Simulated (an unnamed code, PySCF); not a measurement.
Wanted: the gas-phase enthalpy of formation of C1=C[SiH2]CC[SiH2]1 at 298 K. Reaction (SMILES): C1=C[SiH2]CC[SiH2]1 [1,2,3,4-tetrahydro-1,4-disiline] + 4 C (CH4) + 2 [SiH4] (SiH4) → C=C (C2H4) [ethene] + CC (C2H6) + 4 C[SiH3] [methylsilane]; bond separation energy.

Structures are relaxed separately at B3LYP-D3(BJ)/def2-TZVP in the unnamed code, one conformer each, not searched for the lowest. Cores are frozen in the correlated levels unless marked. UHF or UKS for open shells. Spin-orbit coupling is left out. No relativistic terms. Basis-set limits of correlation are two-point, X^-3; Hartree-Fock from the larger set. The bracket is a focal-point correction in the basis named. Thermal terms are rigid-rotor harmonic-oscillator values from B3LYP-D3(BJ) frequencies (unnamed code or PySCF) at 298.15 K and 1 atm. 1 Eh = 627.5095 kcal/mol. PBE is always shown; the other two functionals were drawn at random. The atomisation route leaves out scalar relativity and anharmonic zero-point terms, the atoms' spin-orbit terms, and in the frozen-core level the core correlation. Atomic data: G2/97 table in ASE, which holds older values for B and Si.

Tabulated enthalpies of formation of the partners: C (CH4) -17.8 kcal/mol, ATcT 1.112; C=C (C2H4) 12.6 kcal/mol, ATcT 1.112; CC (C2H6) -20.0 kcal/mol, ATcT 1.112; C[SiH3] -7.0 kcal/mol, G2/97 table; [SiH4] (SiH4) 8.2 kcal/mol, G2/97 table. G2/97 and CRC values are older and not checked against later work.

```tsv
level	computed ΔH of the reaction (kcal/mol)	ΔHf by atomisation and measured atoms (kcal/mol)
PBE/def2-TZVPD (unnamed code)	0.6	12.0
B3LYP-D3(BJ)/def2-TZVPD (unnamed code + dftd3)	3.1	17.4
wB97X-V/def2-TZVPD (unnamed code)	1.2	13.1
RI-MP2/CBS(cc-pV(T+d)Z,cc-pV(Q+d)Z)+[CCSD(T)-MP2]/cc-pV(T+d)Z (unnamed code)	2.4	17.7
```

Q: Derive ΔHf from the reaction at each level, and compare how far the levels part by the two routes.

A: 
The partners sum to 19.4 kcal/mol (products minus other reactants), so ΔHf = (19.4 - ΔH):
- PBE/def2-TZVPD: 18.8
- B3LYP-D3(BJ)/def2-TZVPD: 16.3
- wB97X-V/def2-TZVPD: 18.2
- RI-MP2/CBS(cc-pV(T+d)Z,cc-pV(Q+d)Z)+[CCSD(T)-MP2]/cc-pV(T+d)Z: 17.0
All levels span 2.5 kcal/mol by the reaction and 5.7 by atomisation; without PBE they span 1.9 and 4.6. The target has no sound value in the tables used.
